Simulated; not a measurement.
Input file for the program: R-wB97M-V/def2-TZVPPD on NH3 (SMILES N) with ghost functions. Files ending in .json are basis or fitting sets from the Basis Set Exchange.

Input:
```yaml
crystal:
  periodic: [false, false, false]
  atoms:
    - {symbol: N, position_ang: [-0.66815079, 0.66360924, 3.44828696]}
    - {symbol: H, position_ang: [-1.64523583, 0.83346544, 3.65900531]}
    - {symbol: H, position_ang: [-0.39788891, -0.19490788, 3.91491591]}
    - {symbol: H, position_ang: [-0.12908555, 1.41890923, 3.85653132]}
basis:
  gaussian:
    orbitals: def2-TZVPPD.json
    ghost_atoms:
      - {symbol: O, position_ang: [-0.36249088, 0.71426461, 0.57519460]}
      - {symbol: Ge, position_ang: [0.51478460, -0.70741770, -0.03530719]}
      - {symbol: H, position_ang: [-0.46111203, 0.69065594, 1.54997456]}
      - {symbol: H, position_ang: [1.93723128, -0.77697419, 0.56828375]}
      - {symbol: H, position_ang: [0.58413740, -0.52577606, -1.55836036]}
      - {symbol: H, position_ang: [-0.23738852, -2.01144589, 0.32022259]}
hamiltonian:
  xc: {name: wB97M-V}
scf: {lower_state_search: off}
```

It printed:

```
WARN dft: RAYON_NUM_THREADS=1 ignored (pool sized by the plan → 1); use --threads N
Functional definition: wB97M-V
these checks for a lower state are left out or cut short: stability, starts, cluster_reference, orbital_swaps, neighbouring_geometries, increment
integrals: 0.22 GiB planned
1114 factors; their error is unknown
integrals: 0.26 GiB planned
332 factors; integrals over basis functions are off by at most 3.6e-5 eV
mean field: 1.51 GiB planned
mean field evaluation 1: about -1535.2553 eV, gradient 4.5e1 eV
mean field evaluation 2: about -1535.4935 eV, gradient 4.3e1 eV
mean field evaluation 4: about -1538.8939 eV, gradient 2.4e-1 eV
mean field evaluation 8: about -1538.8929 eV, gradient 2.4e-2 eV
mean field -1538.89286267 eV, -56.5532696042 hartree, gradient 2.7e-6 eV, S^2 0.000000; 0 other end points of the search recorded, 0 dependent functions left out
reference -1538.89290884 eV, -56.5532713010 hartree; 5, 5 occupied and 245, 245 virtual orbitals, 1114 factors
Total energy: -1538.89290884 eV, -56.5532713010 hartree
Checks for a lower state left out: stability, starts, cluster_reference, orbital_swaps, neighbouring_geometries, increment
```

Self-consistency was reached.

Cost: very roughly 12 core-seconds.
